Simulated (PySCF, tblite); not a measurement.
# C₂H₅OP: protonation, NMR shifts, part 2 of 3

tblite 0.8.0 and PySCF 2.14.0. Atoms count from 0.

### Step 11. Single point (C2H6OP+, COC=[PH2+]): wB97X-D3(BJ)/def2-TZVP

Geometry: PBE0-D3(BJ)/def2-SVP.

What the job is given:

```
{"job": {"kind": "sp", "xc": "wB97X", "basis": "def2-TZVP", "d3": "d3bj", "grid": 2}, "charge": 1, "multiplicity": 1}
C     -1.227783    -0.208011    -0.153693
O     -0.345221     0.929454    -0.039154
C      0.905051     0.818650     0.070794
P      1.861989    -0.667005     0.307923
H     -2.241726     0.196799    -0.078819
H     -1.024211    -0.906254     0.672449
H     -1.072664    -0.680299    -1.134542
H      1.408329     1.793105     0.187388
H      1.299642    -1.516113    -0.680017
H      3.048545    -0.209389    -0.315380
```

What it wrote:

```text
coarse grid: 8608 points
cycle   1  E = -496.1361711448  dE =  7.674e-01  |g| = 5.652e-01  |ddm| = 2.157e+00
cycle   2  E = -496.1565574643  dE = -2.039e-02  |g| = 5.916e-01  |ddm| = 6.573e-01
cycle   3  E = -496.2190347427  dE = -6.248e-02  |g| = 8.871e-02  |ddm| = 2.737e-01
cycle   4  E = -496.2204218121  dE = -1.387e-03  |g| = 3.634e-02  |ddm| = 6.928e-02
cycle   5  E = -496.2207251722  dE = -3.034e-04  |g| = 8.833e-03  |ddm| = 3.330e-02
cycle   6  E = -496.2207525427  dE = -2.737e-05  |g| = 3.161e-03  |ddm| = 1.009e-02
cycle   7  E = -496.2207575149  dE = -4.972e-06  |g| = 9.584e-04  |ddm| = 4.423e-03
final grid: 77784 points
cycle   8  E = -496.2185506861  dE = -2.950e-05  |g| = 5.197e-03  |ddm| = 2.149e-02
cycle   9  E = -496.2185496485  dE =  1.038e-06  |g| = 5.953e-03  |ddm| = 4.343e-03
cycle  10  E = -496.2185551276  dE = -5.479e-06  |g| = 5.159e-04  |ddm| = 2.346e-03
cycle  11  E = -496.2185551954  dE = -6.788e-08  |g| = 1.848e-04  |ddm| = 5.191e-04
cycle  12  E = -496.2185552094  dE = -1.395e-08  |g| = 4.251e-05  |ddm| = 2.056e-04
cycle  13  E = -496.2185552116  dE = -2.168e-09  |g| = 1.712e-05  |ddm| = 1.066e-04
converged SCF energy = -496.2185552116
```

Wall time 11 s (1 thread of Intel Xeon at 2.70GHz, shared host).

### Step 12. Single point (C2H5OP): wB97X-D3(BJ)/def2-TZVP in 1,4-dioxane

Geometry: PBE0-D3(BJ)/def2-SVP.

What the job is given:

```
{"job": {"kind": "sp", "xc": "wB97X", "basis": "def2-TZVP", "d3": "d3bj", "grid": 2, "solvent": "1,4-dioxane"}, "charge": 0, "multiplicity": 1}
C     -1.111486    -0.217189    -0.211742
O     -0.380693     0.941376     0.102350
C      0.930559     0.854331     0.286421
P      2.055165    -0.414611     0.230514
H     -2.159226     0.091627    -0.309589
H     -1.019511    -0.972842     0.586773
H     -0.764007    -0.660132    -1.160489
H      1.328937     1.849821     0.525268
H      1.146684    -1.471034    -0.097766
```

What it wrote:

```text
final grid: 72416 points
cycle   1  E = -495.8889373340  dE = -1.437e-04  |g| = 5.782e-03  |ddm| = 4.096e-02
cycle   2  E = -495.8889522270  dE = -1.489e-05  |g| = 3.185e-03  |ddm| = 1.698e-02
cycle   3  E = -495.8889556016  dE = -3.375e-06  |g| = 1.478e-03  |ddm| = 4.725e-03
cycle   4  E = -495.8889567363  dE = -1.135e-06  |g| = 4.826e-04  |ddm| = 4.309e-03
cycle   5  E = -495.8889569222  dE = -1.859e-07  |g| = 2.489e-04  |ddm| = 1.716e-03
cycle   6  E = -495.8889569578  dE = -3.561e-08  |g| = 1.038e-04  |ddm| = 6.053e-04
cycle   7  E = -495.8889569646  dE = -6.748e-09  |g| = 4.459e-05  |ddm| = 1.927e-04
converged SCF energy = -495.8889569646
```

Wall time 8.5 s (1 thread of Intel Xeon at 2.70GHz, shared host).

### Step 13. Single point (C2H6OP+, COC=[PH2+]): wB97X-D3(BJ)/def2-TZVP in 1,4-dioxane

Geometry: PBE0-D3(BJ)/def2-SVP.

What the job is given:

```
{"job": {"kind": "sp", "xc": "wB97X", "basis": "def2-TZVP", "d3": "d3bj", "grid": 2, "solvent": "1,4-dioxane"}, "charge": 1, "multiplicity": 1}
C     -1.227783    -0.208011    -0.153693
O     -0.345221     0.929454    -0.039154
C      0.905051     0.818650     0.070794
P      1.861989    -0.667005     0.307923
H     -2.241726     0.196799    -0.078819
H     -1.024211    -0.906254     0.672449
H     -1.072664    -0.680299    -1.134542
H      1.408329     1.793105     0.187388
H      1.299642    -1.516113    -0.680017
H      3.048545    -0.209389    -0.315380
```

What it wrote:

```text
final grid: 77784 points
cycle   1  E = -496.2717046477  dE = -1.484e-04  |g| = 8.874e-03  |ddm| = 6.162e-02
cycle   2  E = -496.2717136536  dE = -9.006e-06  |g| = 7.897e-03  |ddm| = 1.554e-02
cycle   3  E = -496.2717255559  dE = -1.190e-05  |g| = 1.581e-03  |ddm| = 4.567e-03
cycle   4  E = -496.2717261792  dE = -6.233e-07  |g| = 6.430e-04  |ddm| = 2.404e-03
cycle   5  E = -496.2717263449  dE = -1.657e-07  |g| = 1.693e-04  |ddm| = 1.454e-03
cycle   6  E = -496.2717263678  dE = -2.295e-08  |g| = 6.385e-05  |ddm| = 4.793e-04
cycle   7  E = -496.2717263726  dE = -4.813e-09  |g| = 2.485e-05  |ddm| = 1.783e-04
converged SCF energy = -496.2717263726
```

It took 8.7 s on 1 thread of Intel Xeon at 2.70GHz, shared host.

### Step 14. Single point (C2H5OP): wB97X-D3(BJ)/def2-TZVP in tetrahydrofuran

Geometry: PBE0-D3(BJ)/def2-SVP.

What the job is given:

```
{"job": {"kind": "sp", "xc": "wB97X", "basis": "def2-TZVP", "d3": "d3bj", "grid": 2, "solvent": "tetrahydrofuran"}, "charge": 0, "multiplicity": 1}
C     -1.111486    -0.217189    -0.211742
O     -0.380693     0.941376     0.102350
C      0.930559     0.854331     0.286421
P      2.055165    -0.414611     0.230514
H     -2.159226     0.091627    -0.309589
H     -1.019511    -0.972842     0.586773
H     -0.764007    -0.660132    -1.160489
H      1.328937     1.849821     0.525268
H      1.146684    -1.471034    -0.097766
```

What it wrote:

```text
final grid: 72416 points
cycle   1  E = -495.8909034665  dE = -4.692e-04  |g| = 1.013e-02  |ddm| = 7.218e-02
cycle   2  E = -495.8909634083  dE = -5.994e-05  |g| = 5.047e-03  |ddm| = 3.245e-02
cycle   3  E = -495.8909753733  dE = -1.197e-05  |g| = 2.848e-03  |ddm| = 1.052e-02
cycle   4  E = -495.8909805749  dE = -5.202e-06  |g| = 8.385e-04  |ddm| = 1.012e-02
cycle   5  E = -495.8909812460  dE = -6.711e-07  |g| = 3.908e-04  |ddm| = 3.309e-03
cycle   6  E = -495.8909813865  dE = -1.405e-07  |g| = 1.442e-04  |ddm| = 1.245e-03
cycle   7  E = -495.8909814072  dE = -2.062e-08  |g| = 7.228e-05  |ddm| = 4.326e-04
cycle   8  E = -495.8909814092  dE = -2.037e-09  |g| = 2.381e-05  |ddm| = 1.520e-04
converged SCF energy = -495.8909814092
```

It took 8.5 s on 1 thread of Intel Xeon at 2.70GHz, shared host.

### Step 15. Single point (C2H6OP+, COC=[PH2+]): wB97X-D3(BJ)/def2-TZVP in tetrahydrofuran

Geometry: PBE0-D3(BJ)/def2-SVP.

What the job is given:

```
{"job": {"kind": "sp", "xc": "wB97X", "basis": "def2-TZVP", "d3": "d3bj", "grid": 2, "solvent": "tetrahydrofuran"}, "charge": 1, "multiplicity": 1}
C     -1.227783    -0.208011    -0.153693
O     -0.345221     0.929454    -0.039154
C      0.905051     0.818650     0.070794
P      1.861989    -0.667005     0.307923
H     -2.241726     0.196799    -0.078819
H     -1.024211    -0.906254     0.672449
H     -1.072664    -0.680299    -1.134542
H      1.408329     1.793105     0.187388
H      1.299642    -1.516113    -0.680017
H      3.048545    -0.209389    -0.315380
```

What it wrote:

```text
final grid: 77784 points
cycle   1  E = -496.3028484018  dE = -4.936e-04  |g| = 1.543e-02  |ddm| = 1.039e-01
cycle   2  E = -496.3028840243  dE = -3.562e-05  |g| = 1.338e-02  |ddm| = 2.970e-02
cycle   3  E = -496.3029182474  dE = -3.422e-05  |g| = 2.979e-03  |ddm| = 8.174e-03
cycle   4  E = -496.3029209811  dE = -2.734e-06  |g| = 1.283e-03  |ddm| = 5.516e-03
cycle   5  E = -496.3029217128  dE = -7.317e-07  |g| = 3.107e-04  |ddm| = 3.257e-03
cycle   6  E = -496.3029218034  dE = -9.067e-08  |g| = 1.274e-04  |ddm| = 9.940e-04
cycle   7  E = -496.3029218237  dE = -2.023e-08  |g| = 4.907e-05  |ddm| = 3.962e-04
cycle   8  E = -496.3029218263  dE = -2.603e-09  |g| = 1.602e-05  |ddm| = 1.195e-04
converged SCF energy = -496.3029218263
```

It took 9.8 s on 1 thread of Intel Xeon at 2.70GHz, shared host.

### Step 16. Relaxing the molecule with GFN2-xTB

This step treats C₂H₆OP+, `C[OH+]C=P`.

What the job is given:

```
{"job": {"kind": "relax", "xc": "GFN2-xTB", "basis": "xTB"}, "charge": 1, "multiplicity": 1}
C     -1.095200    -0.223300    -0.217000
O     -0.391400     0.950000     0.079300
C      0.948000     0.846700     0.289600
P      2.052700    -0.400000     0.209900
H     -2.162500     0.087800    -0.298300
H     -1.030500    -0.974600     0.578000
H     -0.763600    -0.654300    -1.171500
H      1.340400     1.858800     0.530300
H      1.155700    -1.477900    -0.099000
H     -0.738200     1.860800     0.200500
```

What it wrote:

```text
step      E/eV     max force
  0    -363.94772    2.974
  1    -364.08784    0.628
  2    -364.12197    0.630
  3    -364.16530    0.446
  4    -364.18187    0.383
  5    -364.19238    0.211
  6    -364.19768    0.226
  7    -364.20318    0.207
  8    -364.20877    0.284
  9    -364.21757    0.421
 10    -364.23172    0.608
 11    -364.24605    0.520
 12    -364.28340    0.625
 13    -364.30275    0.674
 14    -364.32703    0.473
 15    -364.34336    0.398
 16    -364.36157    0.331
 17    -364.36752    0.251
 18    -364.37280    0.209
 19    -364.37618    0.259
 20    -364.37874    0.133
 21    -364.38006    0.119
 22    -364.38066    0.083
 23    -364.38122    0.084
 24    -364.38211    0.131
 25    -364.38323    0.139
 26    -364.38398    0.083
 27    -364.38430    0.044
 28    -364.38448    0.040
 29    -364.38471    0.061
 30    -364.38499    0.066
 31    -364.38526    0.055
 32    -364.38553    0.065
 33    -364.38591    0.066
 34    -364.38654    0.119
 35    -364.38741    0.147
 36    -364.38816    0.110
 37    -364.38853    0.044
 38    -364.38868    0.031
 39    -364.38883    0.045
 40    -364.38904    0.064
 41    -364.38927    0.062
 42    -364.38945    0.037
 43    -364.38962    0.037
 44    -364.38982    0.052
 45    -364.39006    0.064
 46    -364.39028    0.061
 47    -364.39045    0.037
 48    -364.39057    0.033
 49    -364.39069    0.039
 50    -364.39081    0.041
 51    -364.39089    0.032
 52    -364.39094    0.017
 53    -364.39097    0.022
 54    -364.39101    0.026
 55    -364.39104    0.019
 56    -364.39106    0.013
 57    -364.39108    0.015
 58    -364.39111    0.019
 59    -364.39115    0.028
 60    -364.39121    0.029
 61    -364.39128    0.021
 62    -364.39133    0.023
 63    -364.39138    0.023
 64    -364.39146    0.039
 65    -364.39163    0.055
 66    -364.39192    0.070
 67    -364.39224    0.054
 68    -364.39243    0.032
 69    -364.39249    0.017
 70    -364.39251    0.016
 71    -364.39253    0.013
 72    -364.39256    0.009
```

Relaxation path: (not every step is listed)

```
step  energy from step 0 (eV)  largest force (eV/Å)
   0                   0.0000                2.9740
   1                  -0.1401                0.6276
   2                  -0.1742                0.6301
   3                  -0.2176                0.4460
   4                  -0.2341                0.3832
   5                  -0.2447                0.2113
   6                  -0.2500                0.2258
   7                  -0.2555                0.2073
   8                  -0.2611                0.2836
  13                  -0.3550                0.6738
  18                  -0.4251                0.2085
  23                  -0.4335                0.0842
  28                  -0.4368                0.0403
  33                  -0.4382                0.0661
  38                  -0.4410                0.0312
  43                  -0.4419                0.0372
  48                  -0.4429                0.0331
  53                  -0.4432                0.0217
  58                  -0.4434                0.0192
  63                  -0.4437                0.0233
  67                  -0.4445                0.0545
  68                  -0.4447                0.0320
  69                  -0.4448                0.0173
  70                  -0.4448                0.0159
  71                  -0.4448                0.0132
  72                  -0.4448                0.0094
```

Distances of close pairs at the start and the end, largest changes first:

```
 bond  before (Å)  after (Å)  change (Å)
O1–C2       1.360      1.460      +0.100
C0–O1       1.400      1.443      +0.043
C2–H7       1.112      1.081      -0.031
P3–H8       1.436      1.407      -0.029
C0–H4       1.115      1.089      -0.025
C0–H6       1.099      1.090      -0.008
C0–H5       1.096      1.092      -0.004
O1–H9       0.982      0.979      -0.003
```

The next job starts from the end point, and lists it.

### Step 17. Harmonic vibrations with GFN2-xTB

What the job is given:

```
{"job": {"kind": "ir", "xc": "GFN2-xTB", "basis": "xTB"}, "charge": 1, "multiplicity": 1}
C     -1.145795    -0.195869    -0.270455
O     -0.376093     1.009262    -0.078711
C      1.046278     0.898099     0.229548
P      2.072244    -0.417116     0.258943
H     -2.176241     0.100029    -0.463779
H     -1.104409    -0.851931     0.601536
H     -0.757375    -0.703251    -1.153933
H      1.423584     1.898583     0.386316
H      1.131602    -1.426106    -0.017959
H     -0.798493     1.562421     0.610340
```

What it wrote:

```text
mode    cm-1     km/mol
  1     105.2     16.99
  2     226.4      0.14
  3     255.3      0.36
  4     436.7     17.73
  5     476.1      3.55
  6     707.4    103.27
  7     770.7    136.44
  8     791.3     31.76
  9     901.6     12.79
 10     979.6     15.43
 11    1062.3     68.45
 12    1101.6      2.14
 13    1142.0     11.50
 14    1228.4     47.27
 15    1292.5     28.58
 16    1387.8     17.39
 17    1422.8     26.61
 18    1435.3     36.96
 19    2238.7     94.24
 20    3006.9      0.41
 21    3040.1      2.32
 22    3048.9      6.32
 23    3077.5     21.04
 24    3238.2    120.36
ZPE 199.616  H(298)-E 216.715  G(298)-E 124.670 kJ/mol  S 308.72 J/(mol K)
```

Which atoms move in the most intense modes:

```
cm⁻¹  km/mol                      atoms
 707   103.3  O1 33 %, C2 31 %, P3 13 %
 771   136.4           H9 69 %, O1 13 %
 791    31.8           H7 64 %, H8 25 %
1062    68.5  H6 31 %, H9 23 %, H4 10 %
1228    47.3                    H9 62 %
1435    37.0  H6 51 %, H5 22 %, H4 22 %
2239    94.2                    H8 97 %
3238   120.4                    H9 94 %
```

### Step 18. Relaxing the molecule at PBE0-D3(BJ)/def2-SVP

This step treats C2H6OP+, `C[OH+]C=P`.

The job, as its differences from that of step 17:

```diff
@@ -1,2 +1,2 @@
-{"job": {"kind": "ir", "xc": "GFN2-xTB", "basis": "xTB"}, "charge": 1, "multiplicity": 1}
+{"job": {"xc": "PBE0", "basis": "def2-SVP", "d3": "d3bj", "grid": 1, "kind": "geom"}, "charge": 1, "multiplicity": 1}
 C     -1.145795    -0.195869    -0.270455
```

What it wrote:

```text
step   0  E = -495.50767398  max force = 0.013502
step   1  E = -495.51037399  max force = 0.006564
step   2  E = -495.51018579  max force = 0.008168
step   3  E = -495.51076697  max force = 0.002654
step   4  E = -495.51081172  max force = 0.000990
step   5  E = -495.51082283  max force = 0.000403
optimisation converged
```

It took 19 s on 1 thread of Intel Xeon at 2.70GHz, shared host.

The steps of the relaxation: (the energy doesn't fall at every step)

```
step  energy from step 0 (eV)  largest force component (eV/Å)
   0                   0.0000                          0.6943
   1                  -0.0735                          0.3375
   2                  -0.0683                          0.4200
   3                  -0.0842                          0.1365
   4                  -0.0854                          0.0509
   5                  -0.0857                          0.0207
```

Close pairs (by a distance rule), those that changed most:

```
 bond  before (Å)  after (Å)  change (Å)
C0–O1       1.443      1.467      +0.025
P3–H8       1.407      1.430      +0.023
O1–C2       1.460      1.441      -0.018
C2–H7       1.081      1.095      +0.014
C0–H4       1.089      1.095      +0.006
C0–H5       1.092      1.097      +0.005
C0–H6       1.090      1.095      +0.004
C2–P3       1.668      1.665      -0.004
```

The final coordinates are the input of the step that follows.

```
                         at the end point                 value
  point group (found at 0.08 Å tolerance)                    C1
rotational constants (GHz, main isotopes)  14.410, 3.356, 2.779
```

### Step 19. Harmonic vibrations (C2H6OP+, C[OH+]C=P): PBE0-D3(BJ)/def2-SVP

What the job is given:

```
{"job": {"xc": "PBE0", "basis": "def2-SVP", "d3": "d3bj", "grid": 2, "kind": "hessian"}, "charge": 1, "multiplicity": 1}
C     -1.169042    -0.262898    -0.275944
O     -0.357913     0.932953    -0.020741
C      1.056162     0.915660     0.258051
P      2.126951    -0.358399     0.291921
H     -2.175143     0.112320    -0.492411
H     -1.147114    -0.908135     0.611116
H     -0.737841    -0.745029    -1.159185
H      1.366366     1.954412     0.409746
H      1.178757    -1.395137     0.024755
H     -0.828944     1.639320     0.461218
```

What it wrote:

```text
coarse grid: 8608 points
cycle   1  E = -495.4169058379  dE =  6.225e-01  |g| = 2.862e-01  |ddm| = 2.995e+00
cycle   2  E = -495.3888445230  dE =  2.806e-02  |g| = 4.263e-01  |ddm| = 8.472e-01
cycle   3  E = -495.4431412341  dE = -5.430e-02  |g| = 9.979e-02  |ddm| = 5.499e-01
cycle   4  E = -495.4456345138  dE = -2.493e-03  |g| = 2.800e-02  |ddm| = 1.052e-01
cycle   5  E = -495.4458000482  dE = -1.655e-04  |g| = 8.451e-03  |ddm| = 2.593e-02
cycle   6  E = -495.4458134478  dE = -1.340e-05  |g| = 2.399e-03  |ddm| = 6.912e-03
cycle   7  E = -495.4458148630  dE = -1.415e-06  |g| = 4.864e-04  |ddm| = 2.777e-03
final grid: 77784 points
cycle   8  E = -495.5108041512  dE = -2.017e-05  |g| = 9.761e-03  |ddm| = 2.425e-02
cycle   9  E = -495.5107779885  dE =  2.616e-05  |g| = 1.432e-02  |ddm| = 1.722e-02
cycle  10  E = -495.5108239474  dE = -4.596e-05  |g| = 1.984e-03  |ddm| = 1.194e-02
cycle  11  E = -495.5108250716  dE = -1.124e-06  |g| = 3.780e-04  |ddm| = 2.187e-03
cycle  12  E = -495.5108251038  dE = -3.217e-08  |g| = 1.080e-04  |ddm| = 3.947e-04
cycle  13  E = -495.5108251065  dE = -2.701e-09  |g| = 2.121e-05  |ddm| = 1.197e-04
cycle  14  E = -495.5108251066  dE = -1.542e-10  |g| = 2.012e-06  |ddm| = 3.445e-05
cycle  15  E = -495.5108251066  dE = -1.478e-12  |g| = 3.750e-07  |ddm| = 2.380e-06
converged SCF energy = -495.5108251066

mode    cm-1
  1     118.6
  2     199.4
  3     247.6
  4     392.7
  5     507.9
  6     568.2
  7     720.5
  8     860.4
  9     891.4
 10     976.0
 11    1123.8
 12    1158.0
 13    1180.7
 14    1373.3
 15    1438.0
 16    1451.5
 17    1456.9
 18    1473.9
 19    2419.8
 20    3102.1
 21    3235.8
 22    3242.9
 23    3255.0
 24    3712.2
ZPE 209.983  H(298)-E 227.304  G(298)-E 134.766 kJ/mol  S 310.37 J/(mol K)
```

Run time: 2.3 min. Hardware: 1 thread of Intel Xeon at 2.70GHz, shared host; peak memory 1.4 GiB.

Zero-point energy 209.98 kJ/mol (xTB gave 199.62).

### Step 20. Single point (C₂H₆OP+, C[OH+]C=P): wB97X-D3(BJ)/def2-TZVP

Geometry: PBE0-D3(BJ)/def2-SVP.

The job, as its differences from that of step 19:

```diff
@@ -1,2 +1,2 @@
-{"job": {"xc": "PBE0", "basis": "def2-SVP", "d3": "d3bj", "grid": 2, "kind": "hessian"}, "charge": 1, "multiplicity": 1}
+{"job": {"kind": "sp", "xc": "wB97X", "basis": "def2-TZVP", "d3": "d3bj", "grid": 2}, "charge": 1, "multiplicity": 1}
 C     -1.169042    -0.262898    -0.275944
```

What it wrote:

```text
coarse grid: 8608 points
cycle   1  E = -496.0985484370  dE =  7.499e-01  |g| = 4.682e-01  |ddm| = 2.153e+00
cycle   2  E = -496.1229146272  dE = -2.437e-02  |g| = 4.696e-01  |ddm| = 6.816e-01
cycle   3  E = -496.1768215941  dE = -5.391e-02  |g| = 7.046e-02  |ddm| = 3.205e-01
cycle   4  E = -496.1781993799  dE = -1.378e-03  |g| = 3.357e-02  |ddm| = 8.108e-02
cycle   5  E = -496.1785536247  dE = -3.542e-04  |g| = 1.171e-02  |ddm| = 3.782e-02
cycle   6  E = -496.1786145656  dE = -6.094e-05  |g| = 5.117e-03  |ddm| = 1.499e-02
cycle   7  E = -496.1786315334  dE = -1.697e-05  |g| = 2.214e-03  |ddm| = 9.594e-03
cycle   8  E = -496.1786342126  dE = -2.679e-06  |g| = 5.238e-04  |ddm| = 3.960e-03
final grid: 77784 points
cycle   9  E = -496.1765108748  dE = -3.954e-05  |g| = 5.180e-03  |ddm| = 2.383e-02
cycle  10  E = -496.1765116985  dE = -8.238e-07  |g| = 5.030e-03  |ddm| = 4.691e-03
cycle  11  E = -496.1765157867  dE = -4.088e-06  |g| = 3.902e-04  |ddm| = 2.096e-03
cycle  12  E = -496.1765158295  dE = -4.277e-08  |g| = 1.998e-04  |ddm| = 5.068e-04
cycle  13  E = -496.1765158421  dE = -1.264e-08  |g| = 6.291e-05  |ddm| = 1.887e-04
cycle  14  E = -496.1765158438  dE = -1.696e-09  |g| = 2.743e-05  |ddm| = 9.276e-05
converged SCF energy = -496.1765158438
```

It took 15 s on 1 thread of Intel Xeon at 2.70GHz, shared host.

### Step 21. Single point (C2H6OP+, C[OH+]C=P): wB97X-D3(BJ)/def2-TZVP in 1,4-dioxane

Geometry: PBE0-D3(BJ)/def2-SVP.

The job, as its differences from that of step 20:

```diff
@@ -1,2 +1,2 @@
-{"job": {"kind": "sp", "xc": "wB97X", "basis": "def2-TZVP", "d3": "d3bj", "grid": 2}, "charge": 1, "multiplicity": 1}
+{"job": {"kind": "sp", "xc": "wB97X", "basis": "def2-TZVP", "d3": "d3bj", "grid": 2, "solvent": "1,4-dioxane"}, "charge": 1, "multiplicity": 1}
 C     -1.169042    -0.262898    -0.275944
```

What it wrote:

```text
final grid: 77784 points
cycle   1  E = -496.2328998987  dE = -4.859e-04  |g| = 1.780e-02  |ddm| = 9.508e-02
cycle   2  E = -496.2329288759  dE = -2.898e-05  |g| = 1.676e-02  |ddm| = 3.596e-02
cycle   3  E = -496.2329939043  dE = -6.503e-05  |g| = 2.499e-03  |ddm| = 1.151e-02
cycle   4  E = -496.2329964716  dE = -2.567e-06  |g| = 1.030e-03  |ddm| = 6.786e-03
cycle   5  E = -496.2329969689  dE = -4.973e-07  |g| = 4.132e-04  |ddm| = 3.268e-03
cycle   6  E = -496.2329970396  dE = -7.069e-08  |g| = 1.629e-04  |ddm| = 8.592e-04
cycle   7  E = -496.2329970549  dE = -1.531e-08  |g| = 4.844e-05  |ddm| = 3.227e-04
cycle   8  E = -496.2329970571  dE = -2.190e-09  |g| = 1.405e-05  |ddm| = 1.307e-04
converged SCF energy = -496.2329970571
```

Wall time 16 s (1 thread of Intel Xeon at 2.70GHz, shared host).

(Continued in part 3 of 3.)
